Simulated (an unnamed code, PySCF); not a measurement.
Reaction (SMILES): CC(C)CO -> C[CH]C + [CH2]O (the C-C bond at the site shown breaks; other sites are not compared here)
Each molecule is optimised on its own at B3LYP-D3(BJ)/def2-TZVP (unnamed code), one conformer each, not searched for the lowest. Frequencies are from the unnamed code or PySCF.

Quantity: bond dissociation energy (enthalpy at 298 K, with B3LYP-D3(BJ) rigid-rotor harmonic-oscillator terms), in kcal/mol. Valence correlation only, unless marked. UHF or UKS for open shells. Spin-orbit coupling is left out. Non-relativistic. CBS(X,Y): correlation extrapolated as X^-3; Hartree-Fock from the larger set. The bracket is a focal-point correction in the basis named.

From measured enthalpies of formation at 298 K: 85.5 kcal/mol (CC(C)CO -67.8, CRC Handbook; C[CH]C 21.5, G2/97 table; [CH2]O -3.8, ATcT 1.112). It holds spin-orbit effects, and any other conformers, which the calculations lack, and core correlation, which the frozen-core levels lack. This is an older compilation, not checked against later work.

```tsv
level	program	bond dissociation energy (kcal/mol)	error against measurement
HF/cc-pVDZ	unnamed code	56.6	-28.9
HF/cc-pVTZ	unnamed code	55.1	-30.4
BLYP-D4/def2-TZVPD	unnamed code + dftd4	75.0	-10.5
PBE0/def2-TZVPD	unnamed code	77.6	-7.9
CAM-B3LYP-D3(BJ)/def2-TZVPD	unnamed code + dftd3	78.7	-6.8
B2GP-PLYP/def2-TZVPD	unnamed code	80.7	-4.8
SCS-MP2/6-31G	unnamed code	80.0	-5.5
CCSD(T)/6-31G*	unnamed code	84.3	-1.2
RI-MP2/CBS(cc-pVTZ,cc-pVQZ)+[CCSD(T)-MP2]/cc-pVDZ	unnamed code	86.7	1.2
RI-MP2/CBS(cc-pVTZ,cc-pVQZ)+[CCSD(T)-MP2]/cc-pVTZ	unnamed code	86.2	0.7
```
